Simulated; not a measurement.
Input file:

```yaml
crystal:
  periodic: [false, false, false]
  atoms:
    - {symbol: N, position_ang: [-1.851435, 0.025300, -0.018825]}
    - {symbol: H, position_ang: [-2.148715, 0.993134, -0.018825]}
    - {symbol: H, position_ang: [-2.148714, -0.376999, 0.861435]}
    - {symbol: H, position_ang: [-0.512435, 0.025300, -0.018825]}
    - {symbol: Si, position_ang: [0.981565, 0.025300, -0.018825]}
    - {symbol: H, position_ang: [1.593745, -0.848984, 1.071187]}
    - {symbol: H, position_ang: [1.593745, -0.848984, -1.108837]}
basis:
  gaussian: {orbitals: "6-31++G**"}
magnetization: {spin_polarized: false}
correlation: {method: ccsd, electrons: outside_noble_gas}
output: {forces: true}
```

```sh
$ dft run in.yaml --threads 1 --pin off --events-out ev --progress --plain --max-ram 2393MiB
```

The program prints:

```
657 factors; integrals over basis functions are off by at most 1.7e-3 eV
mean field evaluation 1: about -9413.1373 eV, gradient 4.1e1 eV
mean field evaluation 2: about -9413.1412 eV, gradient 4.1e1 eV
mean field evaluation 4: about -9417.6697 eV, gradient 3.3e0 eV
mean field evaluation 8: about -9417.8407 eV, gradient 2.7e-1 eV
mean field evaluation 16: about -9417.7840 eV, gradient 1.6e0 eV
mean field -9417.84218692 eV, -346.0993167267 hartree, gradient 2.2e-6 eV, S^2 0.000000; 0 other end points of the search recorded, 0 dependent functions left out; unrestricted orbitals would lower it
6 core orbitals not correlated: weight in the atoms' cores, before any rotation towards them, 1.000 or more for the frozen orbitals, at most 0.000 for the correlated occupied ones
reference -9417.84218692 eV, -346.0993167267 hartree; 7, 7 occupied and 59, 59 virtual orbitals, 657 factors
second order -8.33322505 eV of doubles, -0.00000000 eV of singles
cycle   1  -8.81675974 eV  change   -4.8e-1 eV  update   9.5e-2
cycle   2  -9.17729131 eV  change   -3.6e-1 eV  update   4.2e-2
cycle   3  -9.30945872 eV  change   -1.3e-1 eV  update   2.5e-2
cycle   4  -9.31012172 eV  change   -6.6e-4 eV  update   1.1e-2
cycle   5  -9.31151861 eV  change   -1.4e-3 eV  update   5.7e-3
cycle   6  -9.31267503 eV  change   -1.2e-3 eV  update   2.6e-3
cycle   7  -9.31173440 eV  change    9.4e-4 eV  update   1.3e-3
cycle   8  -9.31219653 eV  change   -4.6e-4 eV  update   6.2e-4
cycle   9  -9.31240194 eV  change   -2.1e-4 eV  update   2.6e-4
cycle  10  -9.31227885 eV  change    1.2e-4 eV  update   1.3e-4
cycle  11  -9.31233674 eV  change   -5.8e-5 eV  update   7.4e-5
cycle  12  -9.31234157 eV  change   -4.8e-6 eV  update   4.3e-5
cycle  13  -9.31236788 eV  change   -2.6e-5 eV  update   2.5e-5
cycle  14  -9.31237742 eV  change   -9.5e-6 eV  update   1.1e-5
cycle  15  -9.31237337 eV  change    4.0e-6 eV  update   4.1e-6
cycle  16  -9.31237255 eV  change    8.2e-7 eV  update   2.3e-6
the calculation of the forces begins
mean field evaluation 32: about -9417.8361 eV, gradient 7.5e-2 eV
Total energy: -9427.15455947 eV, -346.4415401058 hartree
Atom 0 at    -1.851435     0.025300    -0.018825 Å, force     1.186364    -1.309588    -0.705949 eV/Å
Atom 1 at    -2.148715     0.993134    -0.018825 Å, force     0.580531     0.510019     0.114759 eV/Å
Atom 2 at    -2.148714    -0.376999     0.861435 Å, force     0.126216    -0.142243     0.381636 eV/Å
Atom 3 at    -0.512435     0.025300    -0.018825 Å, force    -5.206650     1.108290     0.236985 eV/Å
Atom 4 at     0.981565     0.025300    -0.018825 Å, force     4.134796    -0.699095    -0.082505 eV/Å
Atom 5 at     1.593745    -0.848984     1.071187 Å, force    -0.403906     0.282178    -0.000160 eV/Å
Atom 6 at     1.593745    -0.848984    -1.108837 Å, force    -0.417350     0.250438     0.055233 eV/Å
Dipole moment:     0.037841     0.232053     0.291634 e Å
```

Forces (eV/Å):
```
N    1.186 -1.310 -0.706
H    0.581  0.510  0.115
H    0.126 -0.142  0.382
H   -5.207  1.108  0.237
Si   4.135 -0.699 -0.083
H   -0.404  0.282  0.000
H   -0.417  0.250  0.055
```

Ran on 1 thread of Arm Neoverse V2, shared host: 4.7 s wall, 0.2 GiB peak host memory.
